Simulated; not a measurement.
# C3H5O: rigid scan of one bond length

How does the energy of C3H5O change as one bond is stretched? Aim: a rigid scan of one bond length, for C3H5O, run from a script.

Program: an electronic-structure code, driven from Python. Level of theory: PBE0/def2-SVP. These are calculated values, not measurements.

### Step 1. The system

Bond lengths: O1–C2 1.396 Å, C2–C3 1.516 Å, C2–C4 1.516 Å, C3–C4 1.521 Å, C2–H5 1.110 Å, C3–H6 1.110 Å, C3–H7 1.111 Å, C4–H8 1.111 Å, C4–H9 1.110 Å. Angles (14 of 18 angles, heavy atoms first): O1–C2–C3 113.2°, O1–C2–C4 113.2°, C3–C2–C4 60.2°, C2–C3–C4 59.9°, C2–C4–C3 59.9°, O1–C2–H5 119.7°, C3–C2–H5 118.2°, C4–C2–H5 118.3°, C2–C3–H6 114.3°, C2–C3–H7 115.3°, C4–C3–H6 114.1°, C4–C3–H7 114.2°, C2–C4–H8 115.3°, C2–C4–H9 114.3°.

No structure file is read: the coordinates are typed or built in the script.

### Step 2. The code

c3h5o_scan.py reads:

```python
"""Potential curve of C3H5O along one bond."""

import dft as az
import matplotlib.pyplot as plt
import numpy as np


def main() -> None:
    molecule = (
        az.Crystal.molecule()
        .atom("O", (1.4018, -0.3497, -1.268))
        .atom("C", (0.8528, -0.1063, -0.0078))
        .atom("C", (-0.5386, -0.685, 0.1592))
        .atom("C", (-0.354, 0.8105, -0.0493))
        .atom("H", (1.5146, -0.064, 0.8826))
        .atom("H", (-0.7936, -0.9698, 1.2017))
        .atom("H", (-0.9395, -1.2221, -0.7271))
        .atom("H", (-0.6445, 1.1684, -1.0603))
        .atom("H", (-0.499, 1.418, 0.8689))
    )

    symbols = [site.symbol for site in molecule.cartesian_sites]
    start = np.array([site.position_ang for site in molecule.cartesian_sites])
    axis = (start[8] - start[3]) / np.linalg.norm(start[8] - start[3])
    moving = [8]
    lengths, energies = [0.977, 1.022, 1.066, 1.11, 1.155, 1.199, 1.244, 1.31], []
    for length in lengths:
        xyz = start.copy()
        xyz[moving] += (length - np.linalg.norm(start[8] - start[3])) * axis
        point = az.Crystal.molecule()
        for symbol, xyz in zip(symbols, xyz):
            point = point.atom(symbol, xyz.tolist())
        model = (
            point.calculation()
            .basis(gaussian="def2-SVP")
            .functional("pbe0")
            .spin("collinear", total=1)
        )
        summary = model.run(threads=1, backend="cpu").report
        energies.append(summary["free_energy_ev"])
        print(f"r = {length:6.3f} A  E = {energies[-1]:.5f} eV  <S^2> = {abs(summary['mean_field']['state']['spin_squared']):.3f}")

    # quartic fit about the minimum
    fit = np.polynomial.Polynomial.fit(lengths, np.array(energies) - min(energies), 4).convert()
    roots = [r.real for r in fit.deriv().roots() if abs(r.imag) < 1e-9 and fit.deriv(2)(r.real) > 0]
    r_e = min(roots, key=lambda r: abs(r - lengths[int(np.argmin(energies))]))
    print(f"minimum of the fit at {r_e:.4f} A, force constant {fit.deriv(2)(r_e):.2f} eV/A^2")
    plt.figure(figsize=(4.5, 3))
    plt.plot(lengths, np.array(energies) - min(energies), "o-")
    plt.xlabel("bond length (A)")
    plt.ylabel("E - E(min) (eV)")
    plt.tight_layout()
    plt.savefig("scan.png", dpi=100)


if __name__ == "__main__":
    main()
```

### Step 3. The input behind the calls

The engine receives this input (first run):

```yaml
crystal:
  periodic: [false, false, false]
  atoms:
    - { symbol: O, position_ang: [1.4018, -0.3497, -1.268] }
    - { symbol: C, position_ang: [0.8528, -0.1063, -0.0078] }
    - { symbol: C, position_ang: [-0.5386, -0.685, 0.1592] }
    - { symbol: C, position_ang: [-0.354, 0.8105, -0.0493] }
    - { symbol: H, position_ang: [1.5146, -0.064, 0.8826] }
    - { symbol: H, position_ang: [-0.7936, -0.9698, 1.2017] }
    - { symbol: H, position_ang: [-0.9395, -1.2221, -0.7271] }
    - { symbol: H, position_ang: [-0.6445, 1.1684, -1.0603] }
    - { symbol: H, position_ang: [-0.48157061583915983, 1.3449768904985488, 0.7585299273345968] }
basis:
  gaussian:
    orbitals: def2-SVP
hamiltonian:
  xc: pbe0
magnetization:
  spin_polarized: true
  initial_magnetization: 1.0
```

### Step 4. The run

Command:

```
> python c3h5o_scan.py
```

The program printed:

```text
r =  0.977 A  E = -5226.56468 eV  <S^2> = 0.755
r =  1.022 A  E = -5226.75960 eV  <S^2> = 0.755
r =  1.066 A  E = -5226.84647 eV  <S^2> = 0.755
r =  1.110 A  E = -5226.85330 eV  <S^2> = 0.755
r =  1.155 A  E = -5226.79604 eV  <S^2> = 0.755
r =  1.199 A  E = -5226.69171 eV  <S^2> = 0.755
r =  1.244 A  E = -5226.54746 eV  <S^2> = 0.755
r =  1.310 A  E = -5226.28670 eV  <S^2> = 0.755
minimum of the fit at 1.0918 A, force constant 35.80 eV/A^2
```

It took 52 s on 1 thread of Intel Xeon Platinum 8259CL at 2.50GHz (Skylake/Cascade Lake), shared host; peak memory 0.29 GiB.

### Step 5. What changed from run to run

The engine's inputs for some of the other runs:

Run 4, against run 1:

```diff
@@ -12 +12 @@
-    - { symbol: H, position_ang: [-0.48157061583915983, 1.3449768904985488, 0.7585299273345968] }
+    - { symbol: H, position_ang: [-0.49893693304142006, 1.4177357711907772, 0.8685006339215994] }
```

Run 6, against run 1:

```diff
@@ -12 +12 @@
-    - { symbol: H, position_ang: [-0.48157061583915983, 1.3449768904985488, 0.7585299273345968] }
+    - { symbol: H, position_ang: [-0.5105580024474439, 1.4664240447367043, 0.9420900541189168] }
```

Run 8, against run 1:

```diff
@@ -12 +12 @@
-    - { symbol: H, position_ang: [-0.48157061583915983, 1.3449768904985488, 0.7585299273345968] }
+    - { symbol: H, position_ang: [-0.5250516957515858, 1.527147621855782, 1.0338701175110767] }
```

Lines on the test bed's own set-up are left out of the output.

### Step 6. The runs side by side

The 8 runs, in the order started:

| run | distance (Å) | energy from run 4 (eV) | <S²> | SCF cycles | CPU time (s) |
| --- | --- | --- | --- | --- | --- |
| 1 | 0.98 | 0.2886 | 0.75 | 29 | 6.3 |
| 2 | 1.02 | 0.0937 | 0.75 | 33 | 6.6 |
| 3 | 1.07 | 0.0068 | 0.75 | 30 | 6.5 |
| 4 | 1.11 | 0.0000 | 0.75 | 24 | 5.6 |
| 5 | 1.16 | 0.0573 | 0.75 | 33 | 6.6 |
| 6 | 1.20 | 0.1616 | 0.75 | 30 | 6.1 |
| 7 | 1.24 | 0.3058 | 0.75 | 32 | 6.5 |
| 8 | 1.31 | 0.5666 | 0.75 | 30 | 6.2 |

### Step 7. What came out

| quantity | value |
| --- | --- |
| bond length at the fit's minimum | 1.0918 Å |
| runs compared | 8 |
| range of energy | 0.567 eV |
| lowest point, distance (Å) | 1.11 |

The curve has its lowest point inside the range, at 1.11. The ends stand 0.289 and 0.567 eV above it. The distance scanned is the script's pair 3, 8. Reading the output:
- The rest of the molecule is held rigid at a force-field or estimated start geometry, and the basis set is modest; single-reference methods fail as a bond breaks.
- The species is open-shell (spin multiplicity 2).
